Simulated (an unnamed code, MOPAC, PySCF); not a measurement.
Molecule: C3H9BS, charge 0, multiplicity 1. SMILES: CSB(C)C
Geometry from a B3LYP-D3(BJ)/def2-TZVP (unnamed code) optimisation:
```xyz
14

C      1.8124     0.6402    -0.8746
S      0.9797    -0.2174     0.5017
B     -0.7730    -0.1361     0.1361
C     -1.7281    -0.8125     1.1835
C     -1.3237     0.5703    -1.1564
H      1.4941     1.6789    -0.9317
H      2.8818     0.6054    -0.6772
H      1.6081     0.1423    -1.8201
H     -2.4438    -0.0732     1.5602
H     -1.2299    -1.2701     2.0390
H     -2.3319    -1.5812     0.6883
H     -1.0259     1.6232    -1.1924
H     -2.4121     0.5295    -1.2255
H     -0.9140     0.1156    -2.0640
```
Charge 0, spin multiplicity 1.

PM7 beside other levels, property by property. Conventions: 6-31G* and kin with 6d, 5d where marked; no spin-orbit coupling; frozen cores in correlated levels; UHF or UKS for open shells; no dispersion term unless named; PM7 with its own dispersion and hydrogen-bond terms; non-relativistic. Basis-set limits of correlation are two-point, X^-3; Hartree-Fock from the larger set. Ab initio and DFT rows: single points at B3LYP-D3(BJ) geometries (unnamed code), with unscaled harmonic terms from B3LYP/6-31G* (unnamed code) at its own minima, enthalpies of formation by atomisation with measured atoms. Semi-empirical rows: MOPAC heats of formation at their own minima for 298 K.

Coupled cluster (unnamed code) is a level with limits of its own, used here on species with T1 under 0.025 (0.045 for open shells) and stable references: CCSD(T)/CBS(cc-pV(T+d)Z,cc-pV(Q+d)Z).

| property | PM7 (MOPAC) | HF/STO-3G (unnamed code) | PBE/6-31G* (unnamed code) | BP86/def2-SVP (PySCF) | to compare with |
|---|---|---|---|---|---|
| C-S bond dissociation enthalpy at 298 K, to CB(C)[S] + [CH3] (CH3) (kcal/mol) | 61.5 | 57.0 | 69.9 | 66.8 | 71.5 coupled cluster |
| enthalpy of formation at 298 K (kcal/mol) | -32.4 | -7.8 | -54.8 | -67.4 | -32.9 coupled cluster |
| C-H bond dissociation enthalpy at 298 K, to [CH2]B(C)SC + H atom (kcal/mol) | 87.7 | 98.3 | 91.9 | 93.2 | 96.1 coupled cluster |

As the rows show:
- C-S bond dissociation enthalpy at 298 K, to CB(C)[S] + [CH3] (CH3): PM7 lies 10.0 kcal/mol below coupled cluster.
- enthalpy of formation at 298 K: PM7 lies 0.5 kcal/mol above coupled cluster.
- C-H bond dissociation enthalpy at 298 K, to [CH2]B(C)SC + H atom: PM7 lies 8.4 kcal/mol below coupled cluster.

The properties are those with a value to compare with, at most eight drawn at random. No case is left out for the size of its miss. Left out are saddle points of the reference geometry, anions that the best level run finds unbound, excited spin states, species near biochemistry, 298 K rows of species without real B3LYP wavenumbers, cases with under five habitual levels, runs that failed or that the program found above a lower state of the same kind, table entries that another table contradicts, and a share of species set aside by lot.
